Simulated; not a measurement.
The input, for the program:

```yaml
crystal:
  periodic: [false, false, false]
  atoms:
    - {symbol: N, position_ang: [0.000000, 0.000000, 0.000000]}
    - {symbol: S, position_ang: [0.000000, 0.000000, 1.422600]}
basis:
  gaussian: {orbitals: 6-31G}
total_charge: 1
magnetization: {spin_polarized: true, initial_magnetization: 0}
correlation: {method: ccsdt_q_b, electrons: all}
output: {forces: true}
```

```sh
$ dft run in.yaml --threads 1 --pin off --events-out ev --progress --plain --max-ram 2393MiB
```

The program prints:

```
458 factors; integrals over basis functions are off by at most 2.8e-8 eV
mean field evaluation 1: about -12280.4061 eV, gradient 2.9e1 eV
mean field evaluation 2: about -12280.5623 eV, gradient 2.9e1 eV
mean field evaluation 4: about -12284.4449 eV, gradient 1.5e0 eV
mean field evaluation 8: about -12284.4879 eV, gradient 4.3e-4 eV
mean field evaluation 16: about -12284.7836 eV, gradient 1.9e0 eV
mean field evaluation 32: about -12284.7013 eV, gradient 3.1e-1 eV
mean field evaluation 64: about -12284.8849 eV, gradient 4.8e-1 eV
mean field evaluation 96: about -12284.1575 eV, gradient 4.3e0 eV
mean field evaluation 128: about -12272.4609 eV, gradient 1.9e1 eV
mean field evaluation 160: about -12276.9934 eV, gradient 2.5e1 eV
mean field evaluation 192: about -12279.9890 eV, gradient 5.9e-3 eV
mean field -12284.88822697 eV, -451.4613153449 hartree, gradient 3.1e-6 eV, S^2 0.741069; 7 other end points of the search recorded, 0 dependent functions left out
determinant -12284.88822697 eV, -451.4613153449 hartree, with singles and doubles -12290.27083181 eV, -451.6591224244 hartree
determinant -12284.48793625 eV, -451.4466049323 hartree, with singles and doubles -12290.23846503 eV, -451.6579329671 hartree
determinant -12284.88822697 eV, -451.4613153449 hartree, with singles and doubles -12290.27564105 eV, -451.6592991606 hartree
determinant -12284.48793625 eV, -451.4466049323 hartree, with singles and doubles -12290.23754304 eV, -451.6578990845 hartree
reference -12284.88822697 eV, -451.4613153449 hartree; 11, 11 occupied and 11, 11 virtual orbitals, 458 factors
Error: the run needs more than the 2.33 GiB of memory given, because the steps of its equations don't fit beside its arrays
refused for memory
```

The run gave no result to rely on (out of memory).

Ran on 1 thread of Arm Neoverse V1, shared host: 41 s wall, 0.83 GiB peak host memory.
